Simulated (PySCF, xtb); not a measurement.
Potential energy surface of CH2, singlet (an excited state: the ground state is a triplet): symmetric bend, bond length relaxed. Scanned: H-C-H angle. Other coordinates (C-H bond length) were minimised at PBE0/def2-TZVP.

- GFN1-xTB (xtb)
- RKS-B3LYP/6-311+G** = restricted B3LYP/6-311+G**, spherical d run with PySCF
- PBE/def2-TZVP (PySCF)

Energies in kJ/mol, each method relative to its own lowest point.

```tsv
a / °	GFN1-xTB	RKS-B3LYP/6-311+G**	PBE
180	[?]	128.1	—
169.60	102.2	122.8	—
161.60	[?]	112.0	—
153.60	78.8	96.3	—
145.60	60.7	77.3	—
137.60	42.2	56.9	—
129.60	25.3	37.1	39.3
121.60	[?]	19.9	21.8
113.60	2.8	7.0	8.5
105.60	0.0	0.0	0.9
97.60	4.5	0.0	0.0
89.60	17.4	[?]	6.9
81.60	40.0	24.9	22.3
73.60	[?]	51.3	46.7
65.60	119.6	87.6	80.6
60	159.5	118.8	109.9
```

Question: What belongs in the gaps?

Answer: 
- 180, GFN1-xTB: 104.8
- 161.60, GFN1-xTB: 93.7
- 121.60, GFN1-xTB: 11.6
- 89.60, RKS-B3LYP/6-311+G**: 8.1
- 73.60, GFN1-xTB: 73.7

A dash means that the run gave no value there, or that the column was ended at a point which the program doubted or which failed a test of continuity chosen for this set; such a test can also cut sound points.
